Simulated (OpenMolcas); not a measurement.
**FNO-MP2/6-31G (Cholesky decomposition, virtual fraction 0.6) run of CH3NaS (SMILES C[S][Na])**

Aim: the energy change on altering one bond length of CH3NaS at FNO-MP2/6-31G (Cholesky decomposition, virtual fraction 0.6), from 2 runs. 

The calculation is run with OpenMolcas 26.06.

4 further runs of the same task are left out: 2 that didn't finish, 2 set aside as unsound or not needed.

### Step 1. The structure to begin with

CH3NaS: 6 atoms, total charge 0, spin state singlet. SMILES: `C[S][Na]`. The shape is that of a PBE0-D4/def2-TZVP optimisation.

Bond lengths: C1–S2 1.822 Å, S2–Na3 2.478 Å, C1–H4 1.092 Å, C1–H5 1.092 Å, C1–H6 1.092 Å. Angles: C1–S2–Na3 107.5°, S2–C1–H4 108.5°, S2–C1–H5 112.2°, S2–C1–H6 112.2°, H4–C1–H5 107.6°, H4–C1–H6 107.6°, H5–C1–H6 108.6°.

### Step 2. A single-point energy at FNO-MP2/6-31G (Cholesky decomposition, virtual fraction 0.6)

File calc.inp:

```
* CH3NaS FNO-MP2

&gateway
 coord
 6
 bohr
 C     -0.78064586     0.62682216    -0.74058367
 S     -0.31917474    -2.31000121     0.99607464
 Na     3.84615958    -2.04657339     3.12088269
 H     -2.61859349     0.55312284    -1.67599810
 H      0.65176654     0.90083244    -2.20153094
 H     -0.77951203     2.27579717     0.50115537
 basis = 6-31G
 group = NoSym

&seward
 medium

&scf
 prorbitals = 1

&mbpt2
 fnomp2 = 0.6
 domp2
 frozen = 7
```

Run with:

```bash
$ export MOLCAS_MEM=1860
$ pymolcas calc.inp > calc.log
```

What it wrote:

```text
--- Start Module: gateway ---
[...]
--- Stop Module: gateway /rc=_RC_ALL_IS_WELL_ ---
[...]
      Basis functions           41
[...]
--- Start Module: scf ---
[...]
       Convergence after  10 Iterations
[...]
::    Total SCF energy                               -598.9506119854
[...]
      Total spin, S                                     0.0000000000
[...]
      Total electronic charge=   36.000000
      Total            charge=   -0.000000
[...]
      Dipole Moment (debye):
      Origin of the operator (angstrom)=    0.4997   -0.8289    0.6904
                   X=  8.2446E+00               Y=  1.4616E+00               Z=  3.7306E+00           Total=  9.1667E+00
      Quadrupole Moment (debye*angstrom):
[...]
--- Stop Module: scf /rc=_RC_ALL_IS_WELL_ ---
--- Start Module: mbpt2 ---
[...]
WARNING!
Default frozen orbitals as non valence orbitals is overwritten by user input.
Default values:   8
[...]
       Reference weight ( Cref**2 )         =        0.93936
::    Total MBPT2 energy                             -599.0931454917
[...]
--- Stop Module: mbpt2 /rc=_RC_ALL_IS_WELL_ ---
[...]
```

Wall time 2.4 s (1 thread of Arm Neoverse V1, shared host); peak memory 0.24 GiB.

### Step 3. The distorted shape

File calc.input:

```
&GATEWAY
Coord
6
bohr
C     -7.02870026     0.23167664    -3.92782221
S     -6.56722914    -2.70514673    -2.19116390
Na     3.84615958    -2.04657339     3.12088269
H     -8.86664789     0.15797732    -4.86323664
H     -5.59628786     0.50568693    -5.38876947
H     -7.02756642     1.88065166    -2.68608317
Basis=6-31G
Group=NoSym
&SEWARD
Medium
&SCF
PrOrbitals=1
&MBPT2
FNOMP2=0.6
DoMP2
Frozen=7
```

Run with:

```bash
$ export MOLCAS_MEM=1860
$ pymolcas calc.input > calc.log
```

What it wrote:

```text
--- Start Module: gateway ---
[...]
--- Stop Module: gateway /rc=_RC_ALL_IS_WELL_ ---
[...]
      Basis functions           41
[...]
--- Start Module: scf ---
[...]
       Convergence after  16 Iterations
[...]
::    Total SCF energy                               -598.8364107491
[...]
      Total spin, S                                     0.0000000000
[...]
      Total electronic charge=   36.000000
      Total            charge=   -0.000000
[...]
      Dipole Moment (debye):
      Origin of the operator (angstrom)=   -1.7206   -0.9693   -0.4422
                   X=  1.9747E+01               Y=  1.8360E+00               Z=  9.7777E+00           Total=  2.2112E+01
      Quadrupole Moment (debye*angstrom):
[...]
--- Stop Module: scf /rc=_RC_ALL_IS_WELL_ ---
--- Start Module: mbpt2 ---
[...]
WARNING!
Default frozen orbitals as non valence orbitals is overwritten by user input.
Default values:   8
[...]
       Reference weight ( Cref**2 )         =        0.88391
::    Total MBPT2 energy                             -598.9934662970
[...]
--- Stop Module: mbpt2 /rc=_RC_ALL_IS_WELL_ ---
[...]
```

It took 2.5 s on 1 thread of Arm Neoverse V1, shared host; peak memory 0.24 GiB.

### Step 4. Summary of results

Level: FNO-MP2/6-31G (Cholesky decomposition, virtual fraction 0.6), 7 core orbitals frozen.

| quantity | value |
| --- | --- |
| first shape: total energy | -599.09315 Eh |
| first shape: dipole moment (mean-field density) | 9.17 D |
| first shape: HOMO energy (Hartree–Fock orbitals) | -7.18 eV |
| first shape: LUMO energy (Hartree–Fock orbitals) | -0.36 eV |
| first shape: HOMO–LUMO gap (Hartree–Fock orbitals) | 6.82 eV |
| first shape: correlation energy (7 core orbitals frozen) | -142.5 mEh |
| distorted shape: total energy | -598.99347 Eh |
| distorted shape: dipole moment (mean-field density) | 22.11 D |
| distorted shape: HOMO energy (Hartree–Fock orbitals) | -4.73 eV |
| distorted shape: LUMO energy (Hartree–Fock orbitals) | -2.20 eV |
| distorted shape: HOMO–LUMO gap (Hartree–Fock orbitals) | 2.53 eV |
| distorted shape: correlation energy (7 core orbitals frozen) | -157.1 mEh |
| energy change with the S2–Na3 bond stretched from 2.478 to 6.196 Å | 2.712 eV |

What this shows: One bond (distorted shape) is far stretched, which a spin-restricted single reference describes badly; perturbation theory on it can break down and give far too much correlation. With the S2–Na3 bond stretched from 2.478 to 6.196 Å the energy rises by 2.71 eV (63 kcal/mol). The first shape isn't relaxed at this level, so the change isn't measured from a minimum. A restricted reference can't describe the breaking bond well at this length. Mulliken charges (distorted shape) of the mean-field density run from -0.65 on C1 to +0.71 on Na3; they depend strongly on the basis.
